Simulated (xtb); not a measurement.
# C2HClF2 (SMILES FC=C(F)Cl) at 4 levels

Wanted: a comparison of 4 runs (GFN-FF, GFN2-xTB, GFN0-xTB, GFN1-xTB) of C2HClF2. 

Program for the calculation: xtb 6.7.1.

### 1 The structure to begin with

C2HClF2: 6 atoms, total charge 0, spin state singlet. SMILES: `FC=C(F)Cl`. The shape is that of a PBE0-D4/def2-TZVP optimisation.

Bond lengths: F1–C2 1.329 Å, C2–C3 1.324 Å, C3–F4 1.320 Å, C3–Cl5 1.701 Å, C2–H6 1.080 Å. Angles: F1–C2–C3 120.9°, C2–C3–F4 122.6°, C2–C3–Cl5 123.0°, F4–C3–Cl5 114.4°, F1–C2–H6 115.7°, C3–C2–H6 123.4°.

### 2 Energy and gradient at GFN-FF (run 1)

Contents of mol.coord:

```
$coord
      0.277033849870     -2.049974899994      2.743693360344  f
     -0.096942950193      0.003023561799      1.344729110284  c
      0.115084320990     -0.082203086421     -1.146118894586  c
      0.700521474399     -2.172618125482     -2.373118067305  f
     -0.341662483332      2.481966292083     -3.029797895612  cl
     -0.574665714499      1.699430703876      2.373496012530  h
$end
```

Command:

```
$ xtb --gff --grad -- mol.coord > out.txt 2> xtb.err
```

Standard output:

```text
* xtb version 6.7.1
[...]
         ::                     SUMMARY                     ::
         :::::::::::::::::::::::::::::::::::::::::::::::::::::
         :: total energy              -0.768464486130 Eh    ::
         :: gradient norm              0.025309269767 Eh/a0 ::
         ::.................................................::
         :: bond energy               -0.781877064398 Eh    ::
         :: angle energy               0.001687372937 Eh    ::
         :: torsion energy             0.000000000136 Eh    ::
         :: repulsion energy           0.044353869152 Eh    ::
         :: electrostat energy        -0.028710385660 Eh    ::
         :: dispersion energy         -0.002113686007 Eh    ::
         :: HB energy                 -0.000000824242 Eh    ::
         :: XB energy                  0.000000000000 Eh    ::
         :: bonded atm energy         -0.001803768048 Eh    ::
         :: external energy            0.000000000000 Eh    ::
         :: add. restraining           0.000000000000 Eh    ::
         :: total charge               0.000000000000 e     ::
[...]
molecular dipole:
                 x           y           z       tot (Debye)
 q only:       -0.270       1.133       0.045       2.963
           -------------------------------------------------
          | TOTAL ENERGY               -0.768464486130 Eh   |
          | GRADIENT NORM               0.025309269767 Eh/α |
           -------------------------------------------------
########################################################################
[WARNING] Runtime exception occurred
-1- gfnff_setup: Could not read topology file.
########################################################################
[...]
```

Standard error:

```text
normal termination of xtb
```

Run time: 0.013 s. Hardware: 1 thread of Arm Neoverse V2, shared host.

### 3 Energy and gradient at GFN2-xTB (run 2)

Contents of .CHRG:

```
0
```

Contents of .UHF:

```
0
```

Contents of start.xyz:

```xyz
6

F      0.14660000    -1.08480000     1.45190000
C     -0.05130000     0.00160000     0.71160000
C      0.06090000    -0.04350000    -0.60650000
F      0.37070000    -1.14970000    -1.25580000
Cl    -0.18080000     1.31340000    -1.60330000
H     -0.30410000     0.89930000     1.25600000
```

Command:

```
$ xtb start.xyz --gfn 2 --json --grad > xtb.out 2> xtb.err
```

Standard output:

```text
* xtb version 6.7.1
[...]
          :  # basis functions                  27          :
[...]
          :  # electrons                        30          :
[...]
          :  Hamiltonian                  GFN2-xTB          :
[...]
          :  net charge                          0          :
          :  unpaired electrons                  0          :
[...]
   *** convergence criteria satisfied after 13 iterations ***
[...]
         ::                     SUMMARY                     ::
         :::::::::::::::::::::::::::::::::::::::::::::::::::::
         :: total energy             -18.761548602240 Eh    ::
         :: gradient norm              0.014711469635 Eh/a0 ::
         :: HOMO-LUMO gap              4.645162771278 eV    ::
         ::.................................................::
         :: SCC energy               -18.862426258544 Eh    ::
         :: -> isotropic ES            0.020951100743 Eh    ::
         :: -> anisotropic ES          0.001671796355 Eh    ::
         :: -> anisotropic XC         -0.007404584637 Eh    ::
         :: -> dispersion             -0.002979936576 Eh    ::
         :: repulsion energy           0.100877656305 Eh    ::
         :: add. restraining           0.000000000000 Eh    ::
         :: total charge               0.000000000000 e     ::
         :::::::::::::::::::::::::::::::::::::::::::::::::::::
[...]
        15        2.0000           -0.4344778             -11.8227 (HOMO)
        16                         -0.2637712              -7.1776 (LUMO)
[...]
     #   Z          covCN         q      C6AA      α(0)
     1   9          0.788    -0.169    10.919     3.903
     2   6          2.745     0.090    25.968     8.344
     3   6          2.660     0.229    23.198     7.880
     4   9          0.817    -0.153    10.756     3.874
     5  17          0.973    -0.094   102.081    15.457
     6   1          0.926     0.096     1.819     2.109
[...]
     #   Z sym  total        # sym  WBO       # sym  WBO       # sym  WBO
 ---------------------------------------------------------------------------
     1   9      1.146 --     2      1.000
     2   6      3.883 --     3      1.746     1      1.000     6      0.953
     3   6      3.862 --     2      1.746     4      1.011     5      1.011
     4   9      1.175 --     3      1.011
     5  17      1.179 --     3      1.011
     6   1      0.991 --     2      0.953
 ---------------------------------------------------------------------------
[...]
molecular dipole:
                 x           y           z       tot (Debye)
 q only:       -0.159       0.590       0.272
   full:       -0.209       0.839       0.158       2.234
molecular quadrupole (traceless):
[...]
          | TOTAL ENERGY              -18.761548602240 Eh   |
          | GRADIENT NORM               0.014711469635 Eh/α |
          | HOMO-LUMO GAP               4.645162771278 eV   |
           -------------------------------------------------
[...]
```

Standard error:

```text
normal termination of xtb
```

It took 0.022 s on 1 thread of Arm Neoverse V2, shared host.

### 4 Energy and forces at GFN0-xTB (run 3)

mol.coord is that of step 2.

Command:

```
$ xtb mol.coord --grad --gfn 0 | tee mol.out
```

Standard output:

```text
* xtb version 6.7.1
[...]
          :  # basis functions                  28          :
[...]
          :  # electrons                        30          :
[...]
 Zeroth order Hamiltonian       ...        0 min,  0.000 sec ( 20.913%)
[...]
         ::                     SUMMARY                     ::
         :::::::::::::::::::::::::::::::::::::::::::::::::::::
         :: total energy             -16.745177888429 Eh    ::
         :: gradient norm              0.024629805245 Eh/a0 ::
         :: HOMO-LUMO gap              4.332943651459 eV    ::
         ::.................................................::
         :: H0 energy                -16.786351502088 Eh    ::
         :: repulsion energy           0.111527273284 Eh    ::
         :: electrostat energy        -0.043449685705 Eh    ::
         :: -> Gsolv                   0.000000000000 Eh    ::
         ::    -> Gsasa                0.000000000000 Eh    ::
         ::    -> Gshift               0.000000000000 Eh    ::
         :: dispersion energy         -0.001327701890 Eh    ::
         :: short-range corr.         -0.025576272031 Eh    ::
         :: add. restraining           0.000000000000 Eh    ::
         :: total charge               0.000000000000 e     ::
         :::::::::::::::::::::::::::::::::::::::::::::::::::::
[...]
        15        2.0000           -0.3885755             -10.5737 (HOMO)
        16                         -0.2293427              -6.2407 (LUMO)
[...]
     #   Z          covCN         q      C6AA      α(0)
     1   9          0.788    -0.186    11.137     3.844
     2   6          2.745     0.077    27.742     8.597
     3   6          2.660     0.314    22.912     7.807
     4   9          0.817    -0.196    11.239     3.862
     5  17          0.973    -0.134   101.354    15.390
     6   1          0.926     0.125     1.576     1.963
[...]
     #   Z sym  total        # sym  WBO       # sym  WBO       # sym  WBO
 ---------------------------------------------------------------------------
     1   9      1.094 --     2      0.949
     2   6      3.847 --     3      1.755     6      0.963     1      0.949
     3   6      3.815 --     2      1.755     5      1.014     4      0.968
     4   9      1.124 --     3      0.968
     5  17      1.196 --     3      1.014
     6   1      1.006 --     2      0.963
 ---------------------------------------------------------------------------
[...]
          | TOTAL ENERGY              -16.745177888429 Eh   |
          | GRADIENT NORM               0.024629805245 Eh/α |
          | HOMO-LUMO GAP               4.332943651459 eV   |
           -------------------------------------------------
[...]
```

Standard error:

```text
normal termination of xtb
```

Wall time 0.017 s (1 thread of Arm Neoverse V2, shared host).

### 5 Energy and gradient at GFN1-xTB (run 4)

Contents of input.xyz:

```xyz
6

F      0.14660000    -1.08480000     1.45190000
C     -0.05130000     0.00160000     0.71160000
C      0.06090000    -0.04350000    -0.60650000
F      0.37070000    -1.14970000    -1.25580000
Cl    -0.18080000     1.31340000    -1.60330000
H     -0.30410000     0.89930000     1.25600000
```

Command:

```
$ xtb --json --gfn1 --grad -- input.xyz > input.out 2> xtb.err
```

Standard output:

```text
* xtb version 6.7.1
[...]
[WARNING] Please study the warnings concerning your input carefully
-1- prog_main_parseArguments: The use of '--gfn1' is discouraged, please use '--gfn 1' next time
########################################################################
[...]
          :  # basis functions                  28          :
[...]
          :  # electrons                        30          :
[...]
          :  Hamiltonian                  GFN1-xTB          :
[...]
          :  net charge                          0          :
          :  unpaired electrons                  0          :
[...]
   *** convergence criteria satisfied after 10 iterations ***
[...]
         ::                     SUMMARY                     ::
         :::::::::::::::::::::::::::::::::::::::::::::::::::::
         :: total energy             -19.260278034765 Eh    ::
         :: gradient norm              0.009488987887 Eh/a0 ::
         :: HOMO-LUMO gap              4.762671450122 eV    ::
         ::.................................................::
         :: SCC energy               -19.356370923680 Eh    ::
         :: -> electrostatic           0.034093049314 Eh    ::
         :: repulsion energy           0.097680057448 Eh    ::
         :: dispersion energy         -0.001587168533 Eh    ::
         :: halogen bond corr.         0.000000000000 Eh    ::
         :: add. restraining           0.000000000000 Eh    ::
         :: total charge              -0.000000000000 e     ::
         :::::::::::::::::::::::::::::::::::::::::::::::::::::
[...]
        15        2.0000           -0.4426510             -12.0451 (HOMO)
        16                         -0.2676260              -7.2825 (LUMO)
[...]
     #   Z sym  total        # sym  WBO       # sym  WBO       # sym  WBO
 ---------------------------------------------------------------------------
     1   9      1.100 --     2      0.962
     2   6      3.863 --     3      1.778     6      0.963     1      0.962
     3   6      3.851 --     2      1.778     5      1.013     4      0.976
     4   9      1.120 --     3      0.976
     5  17      1.167 --     3      1.013
     6   1      1.009 --     2      0.963
 ---------------------------------------------------------------------------
[...]
          | TOTAL ENERGY              -19.260278034765 Eh   |
          | GRADIENT NORM               0.009488987887 Eh/α |
          | HOMO-LUMO GAP               4.762671450122 eV   |
           -------------------------------------------------
[...]
```

Standard error:

```text
normal termination of xtb
```

It took 0.017 s on 1 thread of Arm Neoverse V2, shared host.

### 6 The series

```tsv
run	level	energy (Eh)	dipole moment (D)	dispersion energy (kJ/mol)	largest force (eV/Å)	wall time
1	GFN-FF	-0.768464	2.96	-5.55	0.766	0.013 s
2	GFN2-xTB	-18.761549	2.23	-7.82	0.524	0.022 s
3	GFN0-xTB	-16.745178	2.11	-3.49	0.806	0.017 s
4	GFN1-xTB	-19.260278	2.07	-4.17	0.235	0.017 s
```

### 7 What came out

| quantity | value |
| --- | --- |
| run 4: total energy | -19.26028 Eh |
| run 4: dipole moment | 2.07 D |
| run 4: HOMO energy | -12.05 eV |
| run 4: LUMO energy | -7.28 eV |
| run 4: HOMO–LUMO gap | 4.76 eV |
| run 4: dispersion energy | -4.17 kJ/mol |
| run 4: largest force on an atom | 0.235 eV/Å |

In words: The dipole moment runs from 2.07 D (GFN1-xTB) to 2.96 D (GFN-FF). Among the like runs compared (one geometry, species and surroundings), the HOMO–LUMO gap runs from 4.33 eV (GFN0-xTB) to 4.76 eV (GFN1-xTB). All runs together took 0.069 s, the longest 0.022 s.
